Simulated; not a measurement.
Gas-phase electronic energies from the program, PBE0-D4/def2-TZVP geometries. CBS: MP2 limit from def2 TZ/QZ plus the TZ coupled-cluster correction, frozen cores. This one scheme is used for every species. Functionals use def2-TZVPP. B3LYP here is the variant with VWN-RPA as its local correlation; programs differ in this. Each species was taken in one conformer, which may not be the lowest.

Reaction (isomerisation): `N#COCF` → `N=C=C(O)F`

`N#COCF`:

Cartesian coordinates in Å:
```
N 2.118 1.184 0.599
C 1.340 0.582 -0.002
O 0.507 -0.104 -0.707
C -0.726 -0.415 -0.077
F -1.513 0.680 -0.056
H -1.179 -1.181 -0.705
H -0.548 -0.747 0.948
```

`N=C=C(O)F`:

```xyz
7

N    -0.358    1.766    0.690
C    -0.125    0.605    0.379
C    -0.011   -0.634   -0.028
O     0.555   -0.999   -1.189
F    -0.357   -1.649    0.781
H     0.419    2.235    1.163
H    -0.123   -1.324   -1.795
```

(1) Is it downhill or uphill in electronic energy at CCSD(T)/CBS, and by how much? (Estimate.)

(2) What do these levels give: r2SCAN-D4, B3LYP-D4, PBE, MP2/def2-TZVPP, SCS-MP2/def2-TZVPP, CCSD/CBS(def2)? (An estimate is asked.)

Largest T1 diagnostic among the species: 0.014.

Answers

(1) The program gave: Uphill: ΔE = +0.87 eV.

(2) Computed: r2SCAN-D4 0.67, B3LYP-D4 0.71, PBE 0.55, MP2/def2-TZVPP 1.06, SCS-MP2/def2-TZVPP 1.10, CCSD/CBS(def2) 0.90 eV.

In def2-TZVPP, CCSD(T) changes the Hartree–Fock value by −0.25 eV (the triples alone add −0.03 eV) and MP2 changes it by −0.13 eV. From PBE to PBE0 (25 % exact exchange), in def2-TZVPP and without D4, ΔE moves by +0.11 eV.

Wall times of runs on species here (7 atoms): PBE0-D4/def2-TZVPP single point (2 runs), 1.8 to 2.3 s each; r2SCAN-D4/def2-TZVPP single point (2 runs), 2.7 to 4 s each; PBE0-D4/def2-TZVP relaxation (2 runs), 23 to 28 s each; PBE0-D4/def2-TZVP vibrational analysis, 87 s. They ran on 2 threads of AMD EPYC 7R13 or Arm Neoverse V1. The hosts were shared with other jobs. The program was a development build.
